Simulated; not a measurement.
A first try at a rigid scan of one bond length of H6NSi2, SMILES [SiH2]N[SiH3], using the program's Python interface.

`run_scan.py`:
```python
import dft
import numpy as np


def main() -> None:
    geometry_ang = [
        ("Si", (-2.08755, 1.32733, -1.27007)),
        ("N", (0.88343, 0.59828, -0.86492)),
        ("Si", (1.0297, -1.53935, 1.47264)),
        ("H", (-3.14087, -0.34279, -3.15655)),
        ("H", (-2.14443, 3.96572, -2.42808)),
        ("H", (1.92334, 2.1826, -0.40988)),
        ("H", (3.85026, -2.12591, 1.85323)),
        ("H", (-0.2759, -3.82173, 0.84507)),
        ("H", (0.12926, -0.33183, 3.92642)),
    ]
    molecule = dft.Crystal.molecule()
    for symbol, xyz in geometry_ang:
        molecule = molecule.atom(symbol, xyz)

    symbols = [site.symbol for site in molecule.cartesian_sites]
    start = np.array([site.position_ang for site in molecule.cartesian_sites])
    axis = (start[5] - start[1]) / np.linalg.norm(start[5] - start[1])
    moving = [5]
    lengths, energies = [0.908, 0.949, 0.99, 1.031, 1.073, 1.114, 1.155, 1.217], []
    for length in lengths:
        xyz = start.copy()
        xyz[moving] += (length - np.linalg.norm(start[5] - start[1])) * axis
        point = dft.Crystal.molecule()
        for symbol, place in zip(symbols, xyz):
            point = point.atom(symbol, place.tolist())
        calculation = (
            point.calculation()
            .basis(gaussian="cc-pVDZ")
            .correlation("MP2")
            .spin("collinear", total=1)
        )
        report = calculation.run(threads=1, backend="cpu").report
        energies.append(report["free_energy_ev"])
        print(f"r = {length:6.3f} A  E = {energies[-1]:.5f} eV  <S^2> = {abs(report['mean_field']['state']['spin_squared']):.3f}")

    fit = np.polynomial.Polynomial.fit(lengths, np.array(energies) - min(energies), 4).convert()
    roots = [r.real for r in fit.deriv().roots() if abs(r.imag) < 1e-9 and fit.deriv(2)(r.real) > 0]
    r_e = min(roots, key=lambda r: abs(r - lengths[int(np.argmin(energies))]))
    print(f"minimum of the fit at {r_e:.4f} A, force constant {fit.deriv(2)(r_e):.2f} eV/A^2")


if __name__ == "__main__":
    main()
```

```console
$ python run_scan.py
r =  0.908 A  E = -17289.60578 eV  <S^2> = 5.129
r =  0.949 A  E = -17289.88083 eV  <S^2> = 5.129
r =  0.990 A  E = -17290.03593 eV  <S^2> = 5.130
r =  1.031 A  E = -17290.09771 eV  <S^2> = 5.130
r =  1.073 A  E = -17290.08610 eV  <S^2> = 5.132
r =  1.114 A  E = -17290.01844 eV  <S^2> = 5.134
r =  1.155 A  E = -17289.90800 eV  <S^2> = 5.137
r =  1.217 A  E = -17289.68050 eV  <S^2> = 5.146
minimum of the fit at 1.0441 A, force constant 39.53 eV/A^2
```

The script ran to its end, but the result can't be trusted. Why?

The fault: lengths in bohr are read as angstrom. The change:

```diff
--- before
+++ after
@@ -6,11 +6,11 @@
     geometry_ang = [
-        ("Si", (-2.08755, 1.32733, -1.27007)),
-        ("N", (0.88343, 0.59828, -0.86492)),
-        ("Si", (1.0297, -1.53935, 1.47264)),
-        ("H", (-3.14087, -0.34279, -3.15655)),
-        ("H", (-2.14443, 3.96572, -2.42808)),
-        ("H", (1.92334, 2.1826, -0.40988)),
-        ("H", (3.85026, -2.12591, 1.85323)),
-        ("H", (-0.2759, -3.82173, 0.84507)),
-        ("H", (0.12926, -0.33183, 3.92642)),
+        ("Si", (-1.1047, 0.7024, -0.6721)),
+        ("N", (0.4675, 0.3166, -0.4577)),
+        ("Si", (0.5449, -0.8146, 0.7793)),
+        ("H", (-1.6621, -0.1814, -1.6704)),
+        ("H", (-1.1348, 2.0986, -1.2849)),
+        ("H", (1.0178, 1.155, -0.2169)),
+        ("H", (2.0375, -1.125, 0.9807)),
+        ("H", (-0.146, -2.0224, 0.4472)),
+        ("H", (0.0684, -0.1756, 2.0778)),
     ]
```

With that change:

```console
$ python run_scan.py
r =  0.908 A  E = -17309.44665 eV  <S^2> = 0.755
r =  0.949 A  E = -17309.68352 eV  <S^2> = 0.755
r =  0.990 A  E = -17309.80205 eV  <S^2> = 0.755
r =  1.031 A  E = -17309.82862 eV  <S^2> = 0.755
r =  1.073 A  E = -17309.78230 eV  <S^2> = 0.755
r =  1.114 A  E = -17309.68212 eV  <S^2> = 0.755
r =  1.155 A  E = -17309.54080 eV  <S^2> = 0.755
r =  1.217 A  E = -17309.27142 eV  <S^2> = 0.755
minimum of the fit at 1.0240 A, force constant 44.29 eV/A^2
```

Total energies depend on the basis set; only differences at equal settings carry meaning. The rest of the molecule is held rigid at a force-field or estimated start geometry, and the basis set is modest; single-reference methods fail as a bond breaks. The species is open-shell (spin multiplicity 2). S² is that of the Hartree-Fock reference. Run time: 8.1 s on 1 thread of Arm Neoverse V2, on a shared host, peak memory 0.22 GiB.
